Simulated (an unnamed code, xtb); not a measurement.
GFN2-xTB against B3LYP (VWN5)-D3(BJ) for S4, multiplicity 1. Each level is taken at its own relaxed geometries (xtb for GFN2-xTB; the unnamed code for the rest; where no basis is named, def2-TZVP; DFT functionals carry a dispersion term only where D3 is named).

The structure compared is the lowest at B3LYP (VWN5)-D3(BJ) among those that both levels reach and that pass the checks made (modes over 15 cm⁻¹, clear bonding, no singlet with degenerate open orbitals and, where defined, T1 under 0.022 for singlets or 0.03 for open shells and <S²> within 0.1 of the pure value). Its geometry at B3LYP (VWN5)-D3(BJ):

```xyz
4

S      0.9161     0.0007    -1.6080
S     -0.9161     0.0004    -1.0602
S     -0.9161    -0.0004     1.0602
S      0.9161    -0.0007     1.6080
```
Charge 0, spin multiplicity 1.

```json
[
 {"quantity": "S1SSS1 (D2d) above S=[S][S]=S (C2v) (kcal/mol)", "GFN2-xTB": "9.1", "B3LYP (VWN5)-D3(BJ)": "18.7", "GFN2-xTB − B3LYP (VWN5)-D3(BJ)": "-9.6"},
 {"quantity": "S=[S][S]=S (C2h) above S=[S][S]=S (C2v) [S–S 1.93/2.07 against 1.91/2.12 Å; S–S–S–S torsions 180° against 0°] (kcal/mol)", "GFN2-xTB": "1.1", "B3LYP (VWN5)-D3(BJ)": "7.9", "GFN2-xTB − B3LYP (VWN5)-D3(BJ)": "-6.7"},
 {"quantity": "planar, 3 bonds (3 S with 1 neighbour, 1 S with 3 neighbours) (D3h) above S=[S][S]=S (C2v) (kcal/mol)", "GFN2-xTB": "30.4", "B3LYP (VWN5)-D3(BJ)": "21.3", "GFN2-xTB − B3LYP (VWN5)-D3(BJ)": "+9.1"},
 {"quantity": "shortest S–S bond (Å)", "GFN2-xTB": "1.915", "B3LYP (VWN5)-D3(BJ)": "1.912", "GFN2-xTB − B3LYP (VWN5)-D3(BJ)": "+0.002"},
 {"quantity": "longest S–S bond (Å)", "GFN2-xTB": "2.160", "B3LYP (VWN5)-D3(BJ)": "2.120", "GFN2-xTB − B3LYP (VWN5)-D3(BJ)": "+0.040"},
 {"quantity": "highest mode (cm⁻¹)", "GFN2-xTB": "673", "B3LYP (VWN5)-D3(BJ)": "677", "GFN2-xTB − B3LYP (VWN5)-D3(BJ)": "-4"},
 {"quantity": "harmonic zero-point energy (kcal/mol)", "GFN2-xTB": "3.07", "B3LYP (VWN5)-D3(BJ)": "3.37", "GFN2-xTB − B3LYP (VWN5)-D3(BJ)": "-0.30"}
]
```

Energy differences are electronic, without zero-point terms. The ab initio and DFT runs are restricted. Only some starts were tried; other isomers or loose complexes may lie lower. These singlets are restricted; the higher structures may have open shells. Modes are matched by rank, not by symmetry. 

B3LYP (VWN5)-D3(BJ) is itself an approximate functional, so these are differences between two approximations. Differences are taken before rounding.
The multiplicity was held at 1; other spin states were not compared, and one may lie lower.
Bonds are judged by distance (1.2 times the sum of covalent radii, 1.32 for bridging hydrogen, 1.5 where pieces are held stiffly; atoms across a flat four-ring of two O, N, S or halogen bridges, and doubly bridged s-block atoms, are not joined).
